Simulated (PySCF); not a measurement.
Gas-phase reaction: C4H6 (cyclic) + i-Si4H10 → 2 H3SiCCH + 2 SiH4

Energies from PySCF, thermal terms from the rigid-rotor harmonic-oscillator model, ideal gas at 1 bar. † marks an energy on the PBE0/def2-TZVP geometry and frequencies; other levels use their own. MP2 and CCSD(T) freeze the core. 6-31G* has spherical d functions here. All species are closed-shell singlets. MP2 isn't extrapolated to the basis-set limit; its ΔH°(298 K) is 228.6 kJ in def2-SVP and 210.2 kJ in def2-TZVPP. CCSD(T) isn't extrapolated to the basis-set limit. The harmonic model lacks anharmonicity and excited electronic states, which grow with temperature; levels with a mode under 35 cm⁻¹ are left out. Internal rotation in i-Si4H10 is treated as a harmonic vibration of one conformer, which makes the entropy rough.

ΔH° and ΔS° at 298 K: BLYP/def2-TZVP† 156 kJ, 275 J/K; CCSD(T)/def2-SVP† 234 kJ, 275 J/K; HF/6-31G* 181 kJ, 274 J/K; MP2/def2-TZVPP† 210 kJ, 275 J/K.

With the heat capacities included, give log10 K (1 bar) at 600, 1000, 1400, 1600, 2000 K from BLYP/def2-TZVP†, CCSD(T)/def2-SVP†, HF/6-31G*, MP2/def2-TZVPP†.


```
T (K)  BLYP/def2-TZVP†  CCSD(T)/def2-SVP†  HF/6-31G*  MP2/def2-TZVPP†
-----  ---------------  -----------------  ---------  ---------------
600                0.8               -6.0       -1.4             -3.9
1000               6.2                2.1        4.9              3.3
1400               8.3                5.4        7.4              6.3
1600               9.0                6.4        8.2              7.2
2000               9.8                7.8        9.2              8.4
```
